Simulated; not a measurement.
in.yaml

```yaml
crystal:
  periodic: [false, false, false]
  atoms:
    - {symbol: Al, position_ang: [0.000000, 0.000000, 0.000000]}
    - {symbol: P, position_ang: [0.000000, 0.000000, 1.681000]}
basis:
  gaussian: {orbitals: cc-pVDZ}
correlation: {active_space: {window: {electrons: 14, orbitals: 14}}}
```

```sh
$ dft run in.yaml --threads 1 --pin off --events-out ev --progress --plain --max-ram 2393MiB
```

Q: How does this run end?

A: Out of memory. The settings were drawn as a stress test.
```
374 factors; integrals over basis functions are off by at most 1.0e-3 eV
mean field evaluation 1: about -15847.1344 eV, gradient 1.7e1 eV
mean field evaluation 2: about -15847.1415 eV, gradient 1.7e1 eV
mean field evaluation 4: about -15848.5780 eV, gradient 6.8e-1 eV
mean field evaluation 8: about -15848.5844 eV, gradient 2.6e-3 eV
mean field -15848.58444967 eV, -582.4247359691 hartree, gradient 3.3e-6 eV, S^2 0.000000; 0 other end points of the search recorded, 0 dependent functions left out
reference -15848.58444967 eV, -582.4247359691 hartree; 14, 14 occupied and 22, 22 virtual orbitals, 374 factors
Error: with vectors over 11778624 determinants and the model space of their search the run needs 4.03 GiB of the host's memory, and 2.33 GiB are given
refused for memory
```

A run of the calculation behind this (2 atoms in its input) lasted 0.27 s of wall time on one thread of Arm Neoverse V1. The machine was shared, so the time is rough. The program was a development build.
